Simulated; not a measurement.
Reactions of C₃H₃F₃ (`FC1CC1(F)F`).

Computed with an electronic-structure code on PBE0-D4/def2-TZVP structures; ΔE is electronic, products minus reactants. CCSD(T)/CBS adds triple-zeta CCSD(T) − MP2 to the extrapolated MP2 energy (def2 sets, frozen cores). This one scheme is used for every species, atoms too. Double bonds are as drawn, so ΔE can hold a change between cis and trans. DFT in def2-TZVPP. Open shells (•) are unrestricted, without spin–orbit coupling. Spin–orbit coupling would lower the free atoms: a little for C, F. Each species was taken in one conformer, which may not be the lowest.

```csv
reaction,MP2/CBS(def2) (kcal/mol),ωB97X-V (kcal/mol)
`FC1CC1(F)F` + H₂ → `FC1(F)CC1` + H–F,-32.5,-26.9
`FC1CC1(F)F` → `CC(F)=C(F)F`,-8.5,-6.9
`FC1CC1(F)F` + CH₄ → `C[C@@]1(F)C[C@H]1F` + H–F,-14.8,-8.5
`FC1CC1(F)F` → `F/C=C(\F)CF`,-2.7,-0.7
`FC1CC1(F)F` + H₂ → `F[C@H]1C[C@@H]1F` + H–F,-24.5,-19.3
`FC1CC1(F)F` → `C=C(F)C(F)F`,-14.8,-12.2
`FC1CC1(F)F` → 3 C• + 3 F• + 3 H•,904.6,880.4
`FC1CC1(F)F` → `C=CC(F)(F)F`,-28.5,-25.0
`FC1CC1(F)F` → `F/C=C/C(F)F`,-15.1,-12.2
`FC1CC1(F)F` → `FCC=C(F)F`,-11.9,-9.3
```

(1) Give the CCSD(T)/CBS values in the same order. (Estimate.)

Largest T1 diagnostic: 0.012, for `F/C=C/C(F)F`.

Answers

(1) The calculation gave: -30.7, -9.9, -12.4, -4.6, -23.0, -16.4, 873.0, -29.7, -16.4, -12.8 kcal/mol.

Wall times of runs on species here: CCSD(T)/def2-TZVPP single point (13 runs), 0.1 s to 5.3 min each. They ran on 2 to 4 threads of various AMD EPYC, Arm Neoverse and Intel Xeon processors (where recorded), plus one NVIDIA H100 GPU for one of the runs. Some shared hosts and GPUs; development build.
